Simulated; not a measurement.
Input (CCSD(T)/cc-pVTZ):

Input:
```yaml
crystal:
  periodic: [false, false, false]
  atoms:
    - {symbol: N, position_ang: [-1.17990933, -0.14325443, -0.00489813]}
    - {symbol: N, position_ang: [-0.09167394, 0.33877156, 0.01039406]}
    - {symbol: O, position_ang: [1.11263537, -0.17107749, -0.00480894]}
basis:
  gaussian:
    orbitals: cc-pVTZ
total_charge: -1
magnetization: {spin_polarized: true, initial_magnetization: 1}
correlation: {method: ccsd_t, electrons: outside_noble_gas}
```

Output:

```
Functional definition: HF
integrals: 0.13 GiB planned
555 factors; integrals over basis functions are off by at most 8.0e-4 eV
mean field: 0.16 GiB planned
mean field evaluation 1: about -4995.5796 eV, gradient 2.9e1 eV
mean field evaluation 2: about -4995.5905 eV, gradient 2.9e1 eV
mean field evaluation 4: about -4998.9852 eV, gradient 3.5e0 eV
mean field evaluation 8: about -4999.1721 eV, gradient 6.3e-1 eV
mean field evaluation 16: about -4999.2392 eV, gradient 2.2e-1 eV
mean field evaluation 32: about -4999.2133 eV, gradient 3.5e-1 eV
mean field evaluation 64: about -4999.2413 eV, gradient 3.2e-6 eV
mean field evaluation 96: about -4996.7062 eV, gradient 5.8e-3 eV
mean field evaluation 128: about -4989.7990 eV, gradient 2.9e1 eV
mean field evaluation 160: about -4996.7738 eV, gradient 7.3e-4 eV
mean field evaluation 192: about -4996.5462 eV, gradient 1.8e-2 eV
mean field evaluation 224: about -4995.9377 eV, gradient 5.9e-4 eV
mean field -4999.24126173 eV, -183.7187277613 hartree, gradient 3.2e-6 eV, S^2 0.845210; 7 other end points of the search recorded, 0 dependent functions left out
determinant -4999.24126173 eV, -183.7187277613 hartree, with singles and doubles -5016.21901092 eV, -184.3426485361 hartree
determinant -4996.77376511 eV, -183.6280489330 hartree, with singles and doubles -5013.38710762 eV, -184.2385780090 hartree
determinant -4996.70618926 eV, -183.6255655661 hartree, with singles and doubles -5012.95034781 eV, -184.2225273823 hartree
determinant -4996.54625591 eV, -183.6196881240 hartree, with singles and doubles -5013.58854989 eV, -184.2459808759 hartree
determinant -4995.93771546 eV, -183.5973246749 hartree, with singles and doubles -5013.00088858 eV, -184.2243847214 hartree
3 core orbitals not correlated
reference -4999.24126173 eV, -183.7187277613 hartree; 9, 8 occupied and 78, 79 virtual orbitals, 555 factors
second order -16.71165469 eV of doubles, -0.00000000 eV of singles
coupled cluster: 0.42 GiB planned
cycle   1  -16.87996502 eV  change    -1.5e0 eV  update   2.2e-2
cycle   2  -16.93507406 eV  change   -5.5e-2 eV  update   7.7e-3
cycle   3  -16.92930659 eV  change    5.8e-3 eV  update   5.0e-3
cycle   4  -16.93881535 eV  change   -9.5e-3 eV  update   3.7e-3
cycle   5  -16.94556793 eV  change   -6.8e-3 eV  update   2.1e-3
cycle   6  -16.94814898 eV  change   -2.6e-3 eV  update   9.4e-4
cycle   7  -16.94919144 eV  change   -1.0e-3 eV  update   4.1e-4
cycle   8  -16.94935727 eV  change   -1.7e-4 eV  update   2.1e-4
cycle   9  -16.94928536 eV  change    7.2e-5 eV  update   1.3e-4
cycle  10  -16.94912604 eV  change    1.6e-4 eV  update   5.2e-5
cycle  11  -16.94914078 eV  change   -1.5e-5 eV  update   2.9e-5
cycle  12  -16.94911457 eV  change    2.6e-5 eV  update   1.1e-5
cycle  13  -16.94912122 eV  change   -6.6e-6 eV  update   5.0e-6
coupled cluster: 0.42 GiB planned
perturbative correction -0.86616077 eV, -0.0318308213 hartree
Total energy: -5017.05654373 eV, -184.3734272989 hartree
```
